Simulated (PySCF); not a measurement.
Spin-rotation constants: SMILES c1c[nH]nn1, C₂H₃N₃

Geometry (Å), atoms numbered from 1 in this order:
```xyz
8

C    -1.061    0.234    0.052
C     0.206    0.705   -0.197
N     0.995   -0.379   -0.015
N     0.256   -1.433    0.320
N    -0.965   -1.075    0.362
H    -2.003    0.740    0.029
H     0.584    1.666   -0.472
H     1.996   -0.449   -0.103
```

Theory: GIAO CAM-B3LYP/def2-SVP magnetisability, rotational g tensor and spin-rotation constants, non-relativistic, gas phase in PySCF 2.14.0. Geometry: GFN2-xTB.

Task: Give the nuclear spin-rotation constants along the inertial axes (H = +C I·J) beside the isotropic shieldings.

Result: Rotational constants 10.3146, 10.0160, 5.0816 GHz. A star marks the isotopologue with that one atom substituted, in its own axes.
| atom | isotope | Caa (kHz) | Cbb (kHz) | Ccc (kHz) | mean (kHz) | σ (ppm) |
| --- | --- | --- | --- | --- | --- | --- |
| N3 | 14N | 1.820 | 1.281 | 0.362 | 1.154 | 39.1 |
| N4 | 14N | 3.241 | 1.895 | 0.339 | 1.825 | -107.3 |
| N5 | 14N | 2.510 | 2.726 | 0.199 | 1.812 | -95.0 |
| H6 | 1H | -0.118 | 0.187 | -0.537 | -0.156 | 24.4 |
| H7 | 1H | -0.189 | 0.216 | -0.589 | -0.187 | 24.6 |
| H8 | 1H | 1.085 | -0.781 | -0.527 | -0.074 | 21.0 |
| C1 | 13C* | 4.033 | 3.362 | 0.796 | 2.731 | 65.8 |
| C2 | 13C* | 3.857 | 3.490 | 0.612 | 2.653 | 74.2 |

For the geometry as given, no vibrational averaging.

Timing: the PySCF run behind this (8 atoms in its input) took 4.8 s of wall time on one thread of Arm Neoverse V2, with a peak memory of 0.52 GiB. The host was shared with other jobs.
